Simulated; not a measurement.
Reaction (isomerisation): `NC=C=C=O` → `CC(=O)C#N`

Isolated molecules relaxed with PBE0-D4/def2-TZVP; ΔE leaves out vibrations. CCSD(T)/CBS adds triple-zeta CCSD(T) − MP2 to the extrapolated MP2 energy (def2 sets, frozen cores). This one scheme is used for every species. DFT in def2-TZVPP. B3LYP here is the variant with VWN-RPA as its local correlation; programs differ in this. One conformer a species, not always the lowest.

CCSD(T)/CBS gives -20.4 kcal/mol.

Another level gave -11.9 kcal/mol. Which?
A. LC-ωPBE/def2-TZVPP
B. PBE0-D4/def2-TZVPP
C. B3LYP-D4/def2-TZVPP
D. PBE/def2-TZVPP

C. B3LYP-D4 -11.9, PBE -6.5, PBE0-D4 -10.6, LC-ωPBE -18.2 kcal/mol.

Largest T1 diagnostic among the species: 0.019.

From PBE to PBE0 (25 % exact exchange), in def2-TZVPP and without D4, ΔE moves by −3.9 kcal/mol. In def2-TZVPP, CCSD(T) changes the Hartree–Fock value by +4.0 kcal/mol (the triples alone add +2.8 kcal/mol) and MP2 changes it by +6.4 kcal/mol. At CCSD(T), def2-SVP lies −5.2 kcal/mol from the extrapolated value and def2-TZVPP −2.1 kcal/mol.

CCSD(T)/CBS has its own doubt, a few kJ/mol and more with outer-core shells, so smaller differences from it don't rank the levels.

Wall times of runs on species here (8 atoms): LC-wPBE/def2-TZVPP single point (2 runs), 1.9 to 2.5 s each on 2 threads; PBE0-D4/def2-TZVP vibrational analysis (2 runs), 73 s to 1.8 min each on 2 threads, plus one NVIDIA H100 GPU for one of the runs. They ran on AMD EPYC 7R13 or Arm Neoverse V1. The hosts and some GPUs were shared with other jobs. The program was a development build.
